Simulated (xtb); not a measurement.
**C3H5FO (SMILES O=CCCF) at 3 levels**

Wanted: a comparison of 3 runs (GFN2-xTB, GFN0-xTB, GFN1-xTB) of C3H5FO. 

The calculation is run with xtb 6.7.1.

1 further run of the same task is left out (set aside as unsound or not needed).

### Step 1. The system as given

C3H5FO has 10 atoms, charge 0, and is taken as a singlet. SMILES: `O=CCCF`. The shape is that of a GFN2-xTB optimisation. This is one conformer, not always the lowest.

Bond lengths: O1–C2 1.197 Å, C2–C3 1.512 Å, C3–C4 1.528 Å, C4–F5 1.371 Å, C2–H6 1.105 Å, C3–H7 1.089 Å, C3–H8 1.091 Å, C4–H9 1.094 Å, C4–H10 1.095 Å. Some angles: O1–C2–C3 123.8°, C2–C3–C4 110.0°, C3–C4–F5 110.0°, O1–C2–H6 121.3°, C3–C2–H6 114.9°, C2–C3–H7 111.1°, C2–C3–H8 108.4°, C4–C3–H7 109.8°, C4–C3–H8 107.7°, C3–C4–H9 111.0°.

### Step 2. Energy and gradient at GFN2-xTB (run 1)

Input file .CHRG:

```
0
```

Input file .UHF:

```
0
```

Input file mol.coord:

```
$coord
     -2.996085181549     -0.943804815683      2.534236116691  o
     -0.947433089842      0.011395048531      2.462124167775  c
      0.998399003424     -0.545620623963      0.444822632476  c
     -0.007974644246      0.243037676888     -2.144990329540  c
     -0.061038153825      2.827483816710     -2.325685941577  f
     -0.353416579828      1.413156093256      3.891267344046  h
      2.768240902703      0.432293748269      0.831649570187  h
      1.323016157112     -2.581535961590      0.396294465595  h
     -1.944849435681     -0.426775747985     -2.423290295914  h
      1.221159918994     -0.429667028956     -3.666427729738  h
$end
```

Command:

```sh
$ xtb mol.coord --json --gfn 2 --grad --parallel 1 > xtb.out 2> xtb.err
```

Output:

```text
* xtb version 6.7.1
[...]
          :  # basis functions                  25          :
[...]
          :  # electrons                        30          :
[...]
          :  Hamiltonian                  GFN2-xTB          :
[...]
          :  net charge                          0          :
          :  unpaired electrons                  0          :
[...]
   *** convergence criteria satisfied after 11 iterations ***
[...]
         ::                     SUMMARY                     ::
         :::::::::::::::::::::::::::::::::::::::::::::::::::::
         :: total energy             -17.739480936660 Eh    ::
         :: gradient norm              0.000621276692 Eh/a0 ::
         :: HOMO-LUMO gap              3.780533553678 eV    ::
         ::.................................................::
         :: SCC energy               -17.897573810806 Eh    ::
         :: -> isotropic ES            0.034911974438 Eh    ::
         :: -> anisotropic ES          0.000627077771 Eh    ::
         :: -> anisotropic XC         -0.000257662220 Eh    ::
         :: -> dispersion             -0.004277930606 Eh    ::
         :: repulsion energy           0.158092874145 Eh    ::
         :: add. restraining           0.000000000000 Eh    ::
         :: total charge              -0.000000000000 e     ::
         :::::::::::::::::::::::::::::::::::::::::::::::::::::
[...]
        15        2.0000           -0.4191167             -11.4047 (HOMO)
        16                         -0.2801847              -7.6242 (LUMO)
[...]
          | TOTAL ENERGY              -17.739480936660 Eh   |
          | GRADIENT NORM               0.000621276692 Eh/α |
          | HOMO-LUMO GAP               3.780533553678 eV   |
           -------------------------------------------------
[...]
```

Standard error:

```text
normal termination of xtb
```

Run time: 0.035 s. Hardware: 1 thread of Intel Xeon Platinum 8559C (Emerald Rapids), shared host.

### Step 3. Energy and forces at GFN0-xTB (run 2)

Input file start.xyz:

```xyz
10

O     -1.58546    -0.49944     1.34106
C     -0.50136     0.00603     1.30290
C      0.52833    -0.28873     0.23539
C     -0.00422     0.12861    -1.13508
F     -0.03230     1.49624    -1.23070
H     -0.18702     0.74781     2.05917
H      1.46489     0.22876     0.44009
H      0.70011    -1.36609     0.20971
H     -1.02917    -0.22584    -1.28235
H      0.64621    -0.22737    -1.94019
```

Command:

```sh
$ xtb --gfn0 --grad -- start.xyz > start.out
```

Output:

```text
* xtb version 6.7.1
[...]
          :  # basis functions                  30          :
[...]
          :  # electrons                        30          :
[...]
 Zeroth order Hamiltonian       ...        0 min,  0.000 sec ( 11.267%)
[...]
         ::                     SUMMARY                     ::
         :::::::::::::::::::::::::::::::::::::::::::::::::::::
         :: total energy             -16.239024231916 Eh    ::
         :: gradient norm              0.019790700352 Eh/a0 ::
         :: HOMO-LUMO gap              3.553343999507 eV    ::
         ::.................................................::
         :: H0 energy                -16.315331861076 Eh    ::
         :: repulsion energy           0.165483212606 Eh    ::
         :: electrostat energy        -0.061879204448 Eh    ::
         :: -> Gsolv                   0.000000000000 Eh    ::
         ::    -> Gsasa                0.000000000000 Eh    ::
         ::    -> Gshift               0.000000000000 Eh    ::
         :: dispersion energy         -0.002076097754 Eh    ::
         :: short-range corr.         -0.025220281244 Eh    ::
         :: add. restraining           0.000000000000 Eh    ::
         :: total charge               0.000000000000 e     ::
         :::::::::::::::::::::::::::::::::::::::::::::::::::::
[...]
        15        2.0000           -0.4032414             -10.9728 (HOMO)
        16                         -0.2726584              -7.4194 (LUMO)
[...]
          | TOTAL ENERGY              -16.239024231916 Eh   |
          | GRADIENT NORM               0.019790700352 Eh/α |
          | HOMO-LUMO GAP               3.553343999507 eV   |
           -------------------------------------------------
[...]
```

Standard error:

```text
normal termination of xtb
```

It took 0.034 s on 1 thread of Intel Xeon Platinum 8559C (Emerald Rapids), shared host.

### Step 4. Energy and forces at GFN1-xTB (run 3)

Input file struc.xyz:

```xyz
10
start
O     -1.58546000    -0.49944000     1.34106000
C     -0.50136000     0.00603000     1.30290000
C      0.52833000    -0.28873000     0.23539000
C     -0.00422000     0.12861000    -1.13508000
F     -0.03230000     1.49624000    -1.23070000
H     -0.18702000     0.74781000     2.05917000
H      1.46489000     0.22876000     0.44009000
H      0.70011000    -1.36609000     0.20971000
H     -1.02917000    -0.22584000    -1.28235000
H      0.64621000    -0.22737000    -1.94019000
```

Command:

```sh
$ xtb struc.xyz --grad --json --gfn 1 --parallel 1 > struc.out 2> xtb.err
```

Output:

```text
* xtb version 6.7.1
[...]
          :  # basis functions                  30          :
[...]
          :  # electrons                        30          :
[...]
          :  Hamiltonian                  GFN1-xTB          :
[...]
          :  net charge                          0          :
          :  unpaired electrons                  0          :
[...]
   *** convergence criteria satisfied after 11 iterations ***
[...]
         ::                     SUMMARY                     ::
         :::::::::::::::::::::::::::::::::::::::::::::::::::::
         :: total energy             -18.856429321397 Eh    ::
         :: gradient norm              0.008932752993 Eh/a0 ::
         :: HOMO-LUMO gap              4.239944734341 eV    ::
         ::.................................................::
         :: SCC energy               -19.010379737390 Eh    ::
         :: -> electrostatic           0.067273641136 Eh    ::
         :: repulsion energy           0.156565163747 Eh    ::
         :: dispersion energy         -0.002614747754 Eh    ::
         :: halogen bond corr.         0.000000000000 Eh    ::
         :: add. restraining           0.000000000000 Eh    ::
         :: total charge              -0.000000000000 e     ::
         :::::::::::::::::::::::::::::::::::::::::::::::::::::
[...]
        15        2.0000           -0.4593108             -12.4985 (HOMO)
        16                         -0.3034957              -8.2585 (LUMO)
[...]
          | TOTAL ENERGY              -18.856429321397 Eh   |
          | GRADIENT NORM               0.008932752993 Eh/α |
          | HOMO-LUMO GAP               4.239944734341 eV   |
           -------------------------------------------------
[...]
```

Standard error:

```text
normal termination of xtb
```

Wall time 0.035 s (1 thread of Intel Xeon Platinum 8559C (Emerald Rapids), shared host).

### Step 5. The series

```csv
run,level,energy (Eh),dipole moment (D),HOMO energy (eV),LUMO energy (eV),wall time
1,GFN2-xTB,-17.739481,3.00,-11.40,-7.62,0.035 s
2,GFN0-xTB,-16.239024,2.68,-10.97,-7.42,0.034 s
3,GFN1-xTB,-18.856429,3.51,-12.50,-8.26,0.035 s
```

### Step 6. Results

| quantity | value |
| --- | --- |
| run 3: total energy | -18.85643 Eh |
| run 3: dipole moment | 3.51 D |
| run 3: HOMO energy | -12.50 eV |
| run 3: LUMO energy | -8.26 eV |
| run 3: HOMO–LUMO gap | 4.24 eV |
| run 3: dispersion energy | -6.87 kJ/mol |
| run 3: largest force on an atom | 0.227 eV/Å |

The dipole moment (its size) runs from 2.68 D (GFN0-xTB) to 3.51 D (GFN1-xTB). The HOMO–LUMO gap runs from 3.55 eV (GFN0-xTB) to 4.24 eV (GFN1-xTB). Force-field and semi-empirical energies have zeros of their own, so their totals don't compare. All runs together took 0.1 s, the longest 0.035 s.
